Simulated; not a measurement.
Someone proposes this structure and relaxes it. C6H6 (intended: SMILES C1=CC2C1C=C2), flat start with 0.12 A of noise.

```xyz
12

C     -1.3076    -0.7072     0.0084
C     -1.3661     0.7475     0.0034
C      0.1007     0.6476    -0.1655
C     -0.0776    -0.7478    -0.1645
C      1.6044    -0.5933     0.3159
C      1.3849     0.6697     0.0527
H     -2.3464    -1.4924     0.0144
H     -2.3386     1.6717    -0.0300
H     -0.1956     1.9400    -0.1731
H     -0.0833    -1.9802     0.0531
H      2.1852    -1.5420    -0.0285
H      2.4400     1.3864     0.1137
```
Charge 0, spin multiplicity 1.

### Question
Where does a relaxation with PBE0-D3(BJ)/def2-TZVP, restricted take it?

### Answer
After 8 energy evaluations the energy has fallen by 416.2 kcal/mol and it rearranges, SMILES c1ccccc1. Against the intended bonding: No longer counted as bonds: C3–C4 (1.41 → 2.78 Å). The end point (D6h): minimum.

Final geometry:
Distances (Å): C1–C2 1.388, C1–C4 1.388, C1–H7 1.084, C2–C3 1.388, C2–H8 1.084, C3–C6 1.388, C3–H9 1.084, C4–C5 1.388, C4–H10 1.084, C5–C6 1.388, C5–H11 1.084, C6–H12 1.084; angles (°): C2–C1–C4 120.0, C2–C1–H7 120.0, C4–C1–H7 120.0, C1–C2–C3 120.0, C1–C2–H8 120.0, C3–C2–H8 120.0, C2–C3–C6 120.0, C2–C3–H9 120.0, C6–C3–H9 120.0, C1–C4–C5 120.0, C1–C4–H10 120.0, C5–C4–H10 120.0, C4–C5–C6 120.0, C4–C5–H11 120.0, C6–C5–H11 120.0, C3–C6–C5 120.0, C3–C6–H12 120.0, C5–C6–H12 120.0.

The intended structure (SMILES C1=CC2C1C=C2) lies 79.9 kcal/mol higher at this level. Bonds are judged by distance (1.2 times the sum of covalent radii, 1.32 for bridging hydrogen, 1.5 where pieces are held stiffly; atoms across a flat four-ring of two O, N, S or halogen bridges, and doubly bridged s-block atoms, are not joined).
